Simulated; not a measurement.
BCl₃, charge -2, singlet, at a GFN2-xTB geometry of the parent state (a state made from the parent by changing its charge) (a gas-phase anion, which may not be bound at this level); MP2/STO-3G.

Input for the program:
Input:
```yaml
crystal:
  periodic: [false, false, false]
  atoms:
    - {symbol: B, position_ang: [0.00409589, 0.01392452, 0.00870572]}
    - {symbol: Cl, position_ang: [1.75461390, -0.24874663, -0.43087965]}
    - {symbol: Cl, position_ang: [-0.68171649, -0.74958120, 1.51644082]}
    - {symbol: Cl, position_ang: [-1.07410209, 0.99423238, -1.08812167]}
basis:
  gaussian:
    orbitals: STO-3G
total_charge: -2
magnetization: {spin_polarized: false}
correlation: {method: mp2}
```

Output, abridged:

```
Functional definition: HF
358 factors; integrals over basis functions are off by at most 2.3e-5 eV
mean field evaluation 1: about -37751.6680 eV, gradient 1.0e1 eV
mean field evaluation 2: about -37751.7920 eV, gradient 1.0e1 eV
mean field evaluation 4: about -37752.2950 eV, gradient 8.7e-1 eV
mean field evaluation 8: about -37752.1430 eV, gradient 6.9e-1 eV
mean field evaluation 16: about -37758.5360 eV, gradient 8.7e-7 eV
mean field -37758.53602323 eV, -1387.6006051987 hartree, gradient 1.7e-6 eV, S^2 0.000000; 1 other end points of the search recorded, 0 dependent functions left out; unrestricted orbitals would lower it
16 core orbitals not correlated
reference -37758.53602323 eV, -1387.6006051987 hartree; 13, 13 occupied and 3, 3 virtual orbitals, 358 factors
second order -0.82145519 eV of doubles, -0.00000000 eV of singles
Total energy: -37759.35747842 eV, -1387.6307931202 hartree
```
